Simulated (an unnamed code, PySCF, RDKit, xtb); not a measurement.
# Solving SiH2ClO+, step by step, part 2 of 2

Task: start from the formula SiH2ClO+ (charge +1), draw up candidate structures, narrow them down in stages, and characterise the one that lies lowest at 298.15 K.

xtb, the unnamed code and PySCF; isolated molecules.

### Step 11. The ranking

Energies in kcal/mol from c376a; G adds the thermal terms to the CCSD(T)/def2-TZVPP energy. The columns left of the relaxed level are at the tight-binding geometries.

```csv
label,SMILES,spin,GFN2-xTB,HF/STO-3G,r2SCAN-D4/def2-SVP,r2SCAN-D4/def2-TZVP,HF/def2-TZVPP,MP2/def2-TZVPP,CCSD(T)/def2-TZVPP,G,share at equilibrium,T1
c376a,O[SiH+]Cl,singlet,0.0,0.0,0.0,0.0,0.0,0.0,0.0,0.0,100.0 %,0.013
c344a,[OH2+][Si]Cl,singlet,39.5,-33.5,7.5,16.7,16.6,15.6,12.6,13.4,< 0.1 %,0.012
c696,[ClH].[OH][Si] ‡,singlet,39.7,-0.9,18.4,26.9,26.4,26.0,22.8,19.7,< 0.1 %,0.013
```

‡ marks the bonded skeleton alone, with all bonds drawn single: no Lewis structure was assigned that passes a check against the bond lengths.

Lowest found: c376a, `O[SiH+]Cl`, a singlet of point group Cs. Bond lengths: Cl1–Si3 1.951 Å, O2–Si3 1.566 Å, O2–H4 0.968 Å, Si3–H5 1.460 Å. Angles: Cl1–Si3–O2 123.9°, Cl1–Si3–H5 121.6°, O2–Si3–H5 114.5°, Si3–O2–H4 130.1°.

```xyz
5

Cl    0.6754    2.7320   -1.4864
O    -0.5032    3.8982    1.1435
Si   -0.5527    3.8089   -0.4195
H     0.0937    3.4696    1.7736
H    -1.6070    4.6064   -1.0382
```

### Step 12. Density, orbitals and dipole (PBE0/def2-TZVPD)

input.yaml reads:

```yaml
crystal:
  periodic: [false, false, false]
  atoms:
    - {symbol: Cl, position_ang: [0.675441, 2.732020, -1.486388]}
    - {symbol: O, position_ang: [-0.503213, 3.898224, 1.143500]}
    - {symbol: Si, position_ang: [-0.552750, 3.808852, -0.419464]}
    - {symbol: H, position_ang: [0.093685, 3.469595, 1.773625]}
    - {symbol: H, position_ang: [-1.607016, 4.606366, -1.038246]}
basis:
  gaussian: {orbitals: def2-TZVPD}
total_charge: 1
hamiltonian: {xc: {name: PBE0}}
output: {forces: true, orbitals: {seedname: orbitals}}
```

Launch:

```bash
$ dft run input.yaml --threads 2 --pin off --max-ram 4350MiB --events-out events.jsonl --progress --plain --runs-dir runs
```

Log, cut to the lines that bear on the results:

```text
Warning: RAYON_NUM_THREADS=2 ignored (pool sized by the plan → 2); use --threads N
Functional definition: PBE0
  name "PBE0"
[...]
890 factors; their error is unknown
[...]
mean field -22465.71757484 eV, -825.5998930650 hartree, gradient 6.3e-5 eV, S^2 0.000000; 0 other end points of the search recorded, 0 dependent functions left out
[...]
reference -22465.71761076 eV, -825.5998943851 hartree; 20, 20 occupied and 127, 127 virtual orbitals, 890 factors
Total energy: -22465.71761076 eV, -825.5998943851 hartree
Atom 0 at     0.675441     2.732020    -1.486388 Å, force    -0.037207     0.033219     0.040336 eV/Å
Atom 1 at    -0.503213     3.898224     1.143500 Å, force     0.066195    -0.057396    -0.045800 eV/Å
Atom 2 at    -0.552750     3.808852    -0.419464 Å, force     0.057411    -0.038022     0.097236 eV/Å
Atom 3 at     0.093685     3.469595     1.773625 Å, force    -0.058863     0.042106    -0.066396 eV/Å
Atom 4 at    -1.607016     4.606366    -1.038246 Å, force    -0.027535     0.020093    -0.025375 eV/Å
Dipole moment:    -0.181513     0.164170     0.219698 e Å
```

Wall time 1.3 s (2 threads of Intel Xeon 6975P-C (Granite Rapids), shared host).

### Step 13. Frequencies after a tight-binding relaxation (GFN2-xTB)

start.xyz reads:

```xyz
5
c376a
Cl     0.675441     2.732020    -1.486388
O     -0.503213     3.898224     1.143500
Si    -0.552750     3.808852    -0.419464
H      0.093685     3.469595     1.773625
H     -1.607016     4.606366    -1.038246
```

Launch:

```bash
$ xtb start.xyz --gfn 2 --ohess tight --chrg 1
```

Log, cut to the lines that bear on the results:

```text
* xtb version 6.7.1
[...]
          :  # basis functions                  26          :
[...]
          :  # electrons                        18          :
[...]
          :  Hamiltonian                  GFN2-xTB          :
[...]
          :  net charge                          1          :
          :  unpaired electrons                  0          :
[...]
   *** convergence criteria satisfied after 15 iterations ***
[...]
   *** GEOMETRY OPTIMIZATION CONVERGED AFTER 11 ITERATIONS ***
[...]
   *** convergence criteria satisfied after 3 iterations ***
[...]
         ::                     SUMMARY                     ::
         :::::::::::::::::::::::::::::::::::::::::::::::::::::
         :: total energy             -11.011913787888 Eh    ::
         :: gradient norm              0.000352101817 Eh/a0 ::
         :: HOMO-LUMO gap              5.196640925049 eV    ::
         ::.................................................::
         :: SCC energy               -11.076374325123 Eh    ::
         :: -> isotropic ES            0.130029872455 Eh    ::
         :: -> anisotropic ES         -0.012491282629 Eh    ::
         :: -> anisotropic XC         -0.013900472436 Eh    ::
         :: -> dispersion             -0.002061400934 Eh    ::
         :: repulsion energy           0.064460537235 Eh    ::
         :: add. restraining           0.000000000000 Eh    ::
         :: total charge               1.000000000000 e     ::
         :::::::::::::::::::::::::::::::::::::::::::::::::::::
[...]
         9        2.0000           -0.6661637             -18.1272 (HOMO)
        10                         -0.4751902             -12.9306 (LUMO)
[...]
     #   Z          covCN         q      C6AA      α(0)
     1  17 Cl       0.806     0.164    94.321    14.857
     2   8 O        1.576    -0.282    18.750     5.843
     3  14 Si       2.501     0.576   172.276    28.751
     4   1 H        0.805     0.402     0.481     1.089
     5   1 H        0.924     0.140     1.458     1.888
[...]
          | TOTAL ENERGY              -11.011913787910 Eh   |
          | TOTAL ENTHALPY            -10.983660390101 Eh   |
          | TOTAL FREE ENERGY         -11.016010848937 Eh   |
          | GRADIENT NORM               0.000351989808 Eh/α |
[...]
```

### Step 14. Electronic excitations (TD-B3LYP/def2-SVPD)

An in-house driver calls PySCF's response routines at TD-B3LYP/def2-SVPD; it has no typed input.

Log:

```text
coarse grid: 5576 points
cycle   1  E = -825.4286240118  dE =  7.070e-01  |g| = 7.088e-01  |ddm| = 2.457e+00
cycle   2  E = -825.0958660989  dE =  3.328e-01  |g| = 1.455e+00  |ddm| = 1.844e+00
cycle   3  E = -825.5335642529  dE = -4.377e-01  |g| = 1.325e-01  |ddm| = 1.222e+00
cycle   4  E = -825.5369929046  dE = -3.429e-03  |g| = 7.445e-02  |ddm| = 2.492e-01
cycle   5  E = -825.5385908307  dE = -1.598e-03  |g| = 6.723e-03  |ddm| = 9.061e-02
cycle   6  E = -825.5386008424  dE = -1.001e-05  |g| = 1.804e-03  |ddm| = 8.472e-03
cycle   7  E = -825.5386017944  dE = -9.520e-07  |g| = 3.583e-04  |ddm| = 2.554e-03
final grid: 45624 points
cycle   8  E = -825.6360056348  dE = -8.122e-06  |g| = 1.694e-03  |ddm| = 1.423e-02
cycle   9  E = -825.6360051128  dE =  5.220e-07  |g| = 2.230e-03  |ddm| = 4.335e-03
cycle  10  E = -825.6360063722  dE = -1.259e-06  |g| = 2.892e-04  |ddm| = 2.521e-03
cycle  11  E = -825.6360063847  dE = -1.257e-08  |g| = 1.441e-04  |ddm| = 3.452e-04
cycle  12  E = -825.6360063891  dE = -4.372e-09  |g| = 3.290e-05  |ddm| = 1.532e-04
cycle  13  E = -825.6360063894  dE = -2.999e-10  |g| = 2.762e-06  |ddm| = 3.683e-05
converged SCF energy = -825.6360063894

Static polarisability (au): isotropic 35.237, principal 27.184 34.237 44.291

Singlet excitations
state   eV       nm        f      main configurations
  1   6.0382    205.3   0.00041   H->L 1.00
  2   6.8759    180.3   0.05219   H-1->L 0.89
  3   7.1551    173.3   0.00256   H-2->L 0.99
  4   7.5734    163.7   0.02436   H->L+1 0.89
  5   7.6812    161.4   0.00630   H-1->L+1 0.99
  6   8.2417    150.4   0.05508   H-3->L 0.84
  7   8.4523    146.7   0.00291   H-4->L 0.97
  8   8.9900    137.9   0.10382   H-2->L+1 0.77, H->L+2 0.12

Triplet excitations (Tamm-Dancoff, eV): 5.8320 5.8637 6.7023
```

The roots found:

```csv
excited state,energy (eV),strength
1,6.038,0.0004
2,6.876,0.0522
3,7.155,0.0026
4,7.573,0.0244
5,7.681,0.0063
6,8.242,0.0551
7,8.452,0.0029
8,8.990,0.1038
```

### Step 15. NMR shieldings (GIAO PBE0/pcSseg-1)

An in-house driver calls PySCF's response routines at GIAO PBE0/pcSseg-1; it has no typed input.

Log:

```text
coarse grid: 5576 points
cycle   1  E = -825.3648220157  dE =  7.140e-01  |g| = 6.909e-01  |ddm| = 2.133e+00
cycle   2  E = -825.1577919413  dE =  2.070e-01  |g| = 1.244e+00  |ddm| = 1.275e+00
cycle   3  E = -825.4609390405  dE = -3.031e-01  |g| = 1.203e-01  |ddm| = 8.252e-01
cycle   4  E = -825.4637130968  dE = -2.774e-03  |g| = 5.887e-02  |ddm| = 1.603e-01
cycle   5  E = -825.4645739037  dE = -8.608e-04  |g| = 5.772e-03  |ddm| = 6.019e-02
cycle   6  E = -825.4645783668  dE = -4.463e-06  |g| = 1.411e-03  |ddm| = 5.001e-03
final grid: 45624 points
cycle   7  E = -825.4897827312  dE = -6.899e-06  |g| = 8.059e-03  |ddm| = 1.017e-02
cycle   8  E = -825.4897628155  dE =  1.992e-05  |g| = 1.298e-02  |ddm| = 1.228e-02
cycle   9  E = -825.4897934708  dE = -3.066e-05  |g| = 8.121e-04  |ddm| = 7.731e-03
cycle  10  E = -825.4897935597  dE = -8.892e-08  |g| = 1.794e-04  |ddm| = 6.110e-04
cycle  11  E = -825.4897935685  dE = -8.774e-09  |g| = 3.745e-05  |ddm| = 2.279e-04
cycle  12  E = -825.4897935689  dE = -3.489e-10  |g| = 6.461e-06  |ddm| = 4.079e-05
converged SCF energy = -825.4897935689

GIAO shielding tensors (ppm)
atom      isotropic    diamagn.    paramagn.     s11        s22        s33       span
  0 Cl     699.598    1149.153    -449.556    425.711    726.265    946.818    521.107
  1 O      181.986     385.817    -203.830     51.325    241.574    253.061    201.735
  2 Si     278.497     879.353    -600.855    217.598    285.399    332.495    114.897
  3 H       23.887      29.912      -6.025     17.898     18.503     35.260     17.362
  4 H       24.510      23.107       1.403     19.989     21.899     31.642     11.653
```

Isotropic shieldings, averaged over atoms that the bond graph makes equivalent (absolute, not shifts):

```csv
atoms,shielding (ppm)
Cl1,699.6
O2,182.0
Si3,278.5
H4,23.89
H5,24.51
```

### Step 16. One electron fewer at the same geometry (PBE0/def2-TZVPD)

input.yaml: that of step 12 with these lines changed.

```diff
@@ -9,5 +9,9 @@
 basis:
-  gaussian: {orbitals: def2-TZVPD}
-total_charge: 1
-hamiltonian: {xc: {name: PBE0}}
-output: {forces: true, orbitals: {seedname: orbitals}}
+  gaussian:
+    orbitals: def2-TZVPD
+total_charge: 2
+magnetization:
+  spin_polarized: true
+  initial_magnetization: 1
+hamiltonian:
+  xc: {name: PBE0}
```

Launch:

```bash
$ dft run input.yaml --threads 2 --pin off --max-ram 4350MiB --events-out events.jsonl --progress --plain --runs-dir runs
```

Log:

```text
Warning: RAYON_NUM_THREADS=2 ignored (pool sized by the plan → 2); use --threads N
[... 2 set-up lines as earlier in the session ...]
  parameter a = 0.25
  parameter kappa = 0.804
  parameter beta = 0.06672455060314922
  exchange = (1 - a)*pbe_x(kappa = kappa, mu = beta*pi^2/3) + a*exact_x
  correlation = pbe_c(beta = beta)
890 factors; their error is unknown
mean field evaluation 1: about -22427.2900 eV, gradient 7.8e1 eV
mean field evaluation 2: about -22297.7494 eV, gradient 1.4e2 eV
mean field evaluation 4: about -22442.4646 eV, gradient 2.6e1 eV
mean field evaluation 8: about -22446.9156 eV, gradient 1.1e0 eV
mean field evaluation 16: about -22446.9786 eV, gradient 5.7e-3 eV
mean field evaluation 32: about -22446.9786 eV, gradient 6.1e-6 eV
mean field -22446.97856958 eV, -824.9112473236 hartree, gradient 6.1e-6 eV, S^2 0.757877; 6 other end points of the search recorded, 0 dependent functions left out
reference -22446.97859802 eV, -824.9112483688 hartree; 20, 19 occupied and 127, 128 virtual orbitals, 890 factors
Total energy: -22446.97859802 eV, -824.9112483688 hartree
```

Run time: 6 s. Hardware: 2 threads of Intel Xeon 6975P-C (Granite Rapids), shared host; peak memory 0.51 GiB.

Difference from the parent: 18.74 eV.

### Step 17. One electron more at the same geometry (PBE0/def2-TZVPD)

input.yaml: that of step 16 with these lines changed.

```diff
@@ -11,3 +11,2 @@
     orbitals: def2-TZVPD
-total_charge: 2
 magnetization:
@@ -17 +16,3 @@
   xc: {name: PBE0}
+scf:
+  lower_state_search: "off"
```

Launch:

```bash
$ dft run input.yaml --threads 2 --pin off --max-ram 4350MiB --events-out events.jsonl --progress --plain --runs-dir runs
```

Log, cut to the lines that bear on the results:

```text
Warning: RAYON_NUM_THREADS=2 ignored (pool sized by the plan → 2); use --threads N
[... 2 set-up lines as earlier in the session ...]
[...]
890 factors; their error is unknown
[...]
mean field -22471.88747263 eV, -825.8266326267 hartree, gradient 9.6e-6 eV, S^2 0.757451; 0 other end points of the search recorded, 0 dependent functions left out
reference -22471.88751365 eV, -825.8266341342 hartree; 21, 20 occupied and 126, 127 virtual orbitals, 890 factors
Total energy: -22471.88751365 eV, -825.8266341342 hartree
Checks for a lower state left out: stability, starts, cluster_reference, orbital_swaps, neighbouring_geometries, increment
```

Wall time 1.4 s (2 threads of Intel Xeon 6975P-C (Granite Rapids), shared host).

Parent less the species with the added electron: 6.17 eV.

### Step 18. The triplet at the same geometry (PBE0/def2-TZVPD)

input.yaml reads:

```yaml
crystal:
  periodic: [false, false, false]
  atoms:
    - symbol: Cl
      position_ang: [0.675441, 2.732020, -1.486388]
    - symbol: O
      position_ang: [-0.503213, 3.898224, 1.143500]
    - symbol: Si
      position_ang: [-0.552750, 3.808852, -0.419464]
    - symbol: H
      position_ang: [0.093685, 3.469595, 1.773625]
    - symbol: H
      position_ang: [-1.607016, 4.606366, -1.038246]
basis:
  gaussian:
    orbitals: def2-TZVPD
total_charge: 1
magnetization:
  spin_polarized: true
  initial_magnetization: 2
hamiltonian:
  xc: pbe0
```

Launch:

```bash
$ dft run input.yaml --threads 2 --pin off --max-ram 4350MiB --events-out events.jsonl --progress --plain --runs-dir runs
```

Log, cut to the lines that bear on the results:

```text
Warning: RAYON_NUM_THREADS=2 ignored (pool sized by the plan → 2); use --threads N
[... 7 set-up lines as earlier in the session ...]
890 factors; their error is unknown
mean field evaluation 1: about -22447.7005 eV, gradient 6.0e1 eV
mean field evaluation 2: about -22349.5765 eV, gradient 1.3e2 eV
mean field evaluation 4: about -22458.9307 eV, gradient 1.1e1 eV
mean field evaluation 8: about -22459.5470 eV, gradient 3.1e-1 eV
mean field evaluation 16: about -22459.5885 eV, gradient 1.4e-3 eV
mean field evaluation 32: about -22459.6138 eV, gradient 4.9e-3 eV
mean field evaluation 64: about -22459.0275 eV, gradient 6.8e0 eV
mean field -22459.61376832 eV, -825.3755823126 hartree, gradient 3.1e-6 eV, S^2 2.011060; 12 other end points of the search recorded, 0 dependent functions left out
reference -22459.61380373 eV, -825.3755836142 hartree; 21, 19 occupied and 126, 128 virtual orbitals, 890 factors
Total energy: -22459.61380373 eV, -825.3755836142 hartree
```

Run time: 16 s. Hardware: 2 threads of Intel Xeon 6975P-C (Granite Rapids), shared host; peak memory 0.51 GiB.

It lies 6.10 eV above the singlet.

### Step 19. Stability of the closed-shell solution (PBE0/def2-SVP)

job.py reads:

```python
# O[SiH+]Cl
from pyscf import gto, dft

mol = gto.M(
    atom=[
    ('Cl', (0.675441, 2.732020, -1.486388)),
    ('O', (-0.503213, 3.898224, 1.143500)),
    ('Si', (-0.552750, 3.808852, -0.419464)),
    ('H', (0.093685, 3.469595, 1.773625)),
    ('H', (-1.607016, 4.606366, -1.038246)),
],
    spin=0,
    basis='def2-svp',
    charge=1,
    verbose=3,
    max_memory=3100,
)

myscf = dft.RKS(mol, xc='pbe0')
myscf = myscf.density_fit(auxbasis='def2-universal-jkfit')
myscf.max_cycle = 100
myscf.grids.level = 3
myscf.kernel()
if not myscf.converged:
    myscf = myscf.newton().run(myscf.mo_coeff, myscf.mo_occ)

energy = myscf.e_tot
print('E(%s) = %.9f' % ('PBE0', energy))
mo_i, mo_e, stable_i, stable_e = myscf.stability(internal=True, external=True, return_status=True)
print('stable: internal', stable_i, 'external', stable_e)
```

Launch:

```bash
$ OMP_NUM_THREADS=2 python job.py
```

Log:

```text
converged SCF energy = -825.234754894833
E(PBE0) = -825.234754895
<class 'pyscf.df.df_jk.DFRKS'> wavefunction is stable in the internal stability analysis
<class 'pyscf.df.df_jk.DFRKS'> wavefunction is stable in the real -> complex stability analysis
<class 'pyscf.df.df_jk.DFRKS'> wavefunction is stable in the RHF/RKS -> UHF/UKS stability analysis
stable: internal True external True
```

### Step 20. Summary of results

What follows sums up all 2 parts.

| quantity | value |
| --- | --- |
| lowest structure found | O[SiH+]Cl, singlet, Cs |
| next finalist | [OH2+][Si]Cl, singlet, 13.4 kcal/mol higher in G |
| share at equilibrium, among the finalists | 100.0 % |
| funnel | 11 starts, 8 minima at GFN2-xTB, 8 screening runs, 3 relaxed, 3 ranked |
| harmonic wavenumbers, lowest and highest (r2SCAN-D4/def2-TZVP) | 261 and 3784 cm⁻¹ |
| rotational constants, same geometry | 1.022, 0.1361, 0.1201 cm⁻¹ |
| HOMO energy (PBE0/def2-TZVPD) | -16.13 eV |
| LUMO energy (PBE0/def2-TZVPD) | -8.22 eV |
| HOMO–LUMO gap (PBE0/def2-TZVPD) | 7.91 eV |
| lowest excitation (TD-B3LYP/def2-SVPD) | 6.04 eV (f = 0.000) |
| strongest of the states computed, same level | 8.99 eV (f = 0.104) |
| lowest triplet excitation, same level, Tamm-Dancoff | 5.83 eV |
| vertical ionisation energy | 18.74 eV |
| vertical recombination energy (electron added) | 6.17 eV |
| vertical triplet less singlet | +6.10 eV |

What this shows: The lowest structure found is `O[SiH+]Cl`. The margin of 13.4 kcal/mol over the next finalist is beyond the usual error of the last level; it says nothing of structures that weren't ranked. GFN2-xTB, r2SCAN-D4/def2-SVP, r2SCAN-D4/def2-TZVP, HF/def2-TZVPP and MP2/def2-TZVPP already put its bonding pattern lowest among the structures in one piece; HF/STO-3G favours the singlet [OH2+][Si]Cl. The search is not exhaustive (a finite list of starts, one conformer a finalist), so a lower isomer can't be ruled out.
